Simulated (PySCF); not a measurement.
# [B2PH6]− (SMILES BP[BH3-]) at CASSCF(8,8)/6-31G(d) (spherical functions)

Aim: the vertical ionisation energy of [B2PH6]− at CASSCF(8,8)/6-31G* (spherical functions), from 2 runs. 

The calculation is run with PySCF 2.14.0.

2 further runs of the same task are left out: 2 set aside as unsound or not needed.

### 1 The structure to begin with

[B2PH6]−: 9 atoms, total charge -1, spin state singlet. SMILES: `BP[BH3-]`. The coordinates come from a GFN2-xTB relaxation.

Bond lengths: B1–P2 1.809 Å, P2–B3 2.022 Å, B1–H4 1.183 Å, B1–H5 1.184 Å, P2–H6 1.389 Å, B3–H7 1.201 Å, B3–H8 1.203 Å, B3–H9 1.206 Å. Some angles: B1–P2–B3 109.4°, B1–P2–H6 101.2°, B3–P2–H6 104.6°, P2–B1–H4 119.0°, P2–B1–H5 122.6°, P2–B3–H7 106.9°, P2–B3–H8 105.4°, P2–B3–H9 107.0°, H4–B1–H5 117.9°, H7–B3–H8 112.4°.

### 2 A single-point energy at CASSCF(8,8)/6-31G(d) (spherical functions)

job.py reads:

```python
# BP[BH3-]
import numpy
from pyscf import gto, scf, mp, mcscf

mol = gto.Mole()
mol.atom = '''
B     -1.980849     1.747562    -1.812058
P      1.235012     1.026461    -0.904499
B      1.254155    -2.061483     1.346430
H     -3.113777     0.274048    -3.053741
H     -2.919891     3.745324    -1.442881
H      1.768009     3.026207     0.711047
H      3.394893    -2.358019     2.038882
H      0.524418    -3.769323     0.036774
H     -0.161968    -1.630777     3.080027
'''
mol.charge = -1
mol.verbose = 3
mol.unit = 'bohr'
mol.max_memory = 1860
mol.spin = 0
mol.basis = '6-31g*'
mol.build()

hf = scf.RHF(mol)
hf.conv_tol = 1e-10
hf.kernel()
if not hf.converged:
    hf = hf.newton().run(hf.mo_coeff, hf.mo_occ)

pt = mp.MP2(scf.addons.convert_to_uhf(hf)).run()
noons, natorbs = mcscf.addons.make_natural_orbitals(pt)
print('natural occupations', numpy.round(noons[:40], 4))
cas = mcscf.CASSCF(hf, 8, 8)
cas.fix_spin_(ss=0.0)
cas.natorb = True
cas.kernel(natorbs)
energy = cas.e_tot
print('E = %.10f Eh' % energy)
```

Command:

```sh
$ OMP_NUM_THREADS=1 python job.py
```

Standard output:

```text
converged SCF energy = -393.557441300939
E(UMP2) = -393.8509866424  E_corr = -0.293545341460821
E(SCS-UMP2) = -393.856443159095  E_corr = -0.299001858156533
natural occupations [2.     1.9999 1.9998 1.9998 1.9997 1.9997 1.9997 1.9849 1.9818 1.9785
 1.977  1.9757 1.9753 1.9669 1.9539 1.9483 0.0322 0.0236 0.0212 0.016
 0.0151 0.0131 0.0124 0.0114 0.011  0.0105 0.0095 0.0093 0.0086 0.0084
 0.0061 0.0055 0.005  0.0045 0.0041 0.0035 0.0033 0.0026 0.0024 0.0023]
CASSCF energy = -393.617723380056
CASCI E = -393.617723380056  E(CI) = -12.3999486763823  S^2 = 0.0000000
E = -393.6177233801 Eh
```

Run time: 11 s. Hardware: 1 thread of Arm Neoverse V1, shared host; peak memory 0.16 GiB.

### 3 Doublet neutral B2PH6, same level

calc.py reads:

```python
import numpy
from pyscf import gto, scf, mp, mcscf

mol = gto.M(
    atom=[
    ('B', (-1.048220, 0.924770, -0.958900)),
    ('P', (0.653540, 0.543180, -0.478640)),
    ('B', (0.663670, -1.090890, 0.712500)),
    ('H', (-1.647740, 0.145020, -1.615970)),
    ('H', (-1.545140, 1.981940, -0.763540)),
    ('H', (0.935590, 1.601400, 0.376270)),
    ('H', (1.796500, -1.247810, 1.078930)),
    ('H', (0.277510, -1.994640, 0.019460)),
    ('H', (-0.085710, -0.862970, 1.629880)),
],
    max_memory=1860,
    verbose=4,
    basis='6-31g*',
    spin=1,
)

calc0 = mol.ROHF()
calc0.conv_tol = 1e-10
calc0.kernel()
if not calc0.converged:
    calc0 = calc0.newton().run(calc0.mo_coeff, calc0.mo_occ)

pt = mp.MP2(scf.addons.convert_to_uhf(calc0)).run()
noons, natorbs = mcscf.addons.make_natural_orbitals(pt)
print('natural occupations', numpy.round(noons[:40], 4))
cas = mcscf.CASSCF(calc0, 8, 7)
cas.fix_spin_(ss=0.75)
cas.natorb = True
cas.kernel(natorbs)
e_tot = cas.e_tot
print('E(%s) = %.9f' % ('CASSCF', e_tot))
```

Command:

```sh
$ OMP_NUM_THREADS=1 python calc.py
```

Standard output:

```text
PySCF version 2.14.0

[... 71 lines left out ...]
converged SCF energy = -393.468206548208
[... 34 lines left out ...]
sorting_mo_energy = False
[... 52 lines left out ...]
1-step CASSCF converged in  19 macro (327 JK  67 micro) steps
[... 3 lines left out ...]
Natural orbital (expansion on meta-Lowdin AOs) in CAS space
[... 25 lines left out ...]
CASSCF energy = -393.522318722134
[... 1 line left out ...]
E(CASSCF) = -393.522318722
```

It took 12 s on 1 thread of Arm Neoverse V1, shared host; peak memory 0.16 GiB.

### 4 Outcome


| quantity | value |
| --- | --- |
| singlet [B2PH6]−: total energy | -393.61772 Eh |
| singlet [B2PH6]−: HOMO energy (Hartree–Fock orbitals) | -3.42 eV |
| singlet [B2PH6]−: LUMO energy (Hartree–Fock orbitals) | 7.38 eV |
| singlet [B2PH6]−: HOMO–LUMO gap (to an unbound level, set by the basis) | 10.80 eV |
| doublet neutral B2PH6: total energy | -393.52232 Eh |
| doublet neutral B2PH6: dipole moment (Hartree–Fock density) | 4.47 D |
| vertical detachment energy (to the doublet neutral) | 2.596 eV |

In words: Removing an electron at fixed nuclei costs 2.60 eV (250 kJ/mol). Mulliken charges (doublet neutral B2PH6) of the mean-field density run from -0.17 on B3 to +0.29 on P2.
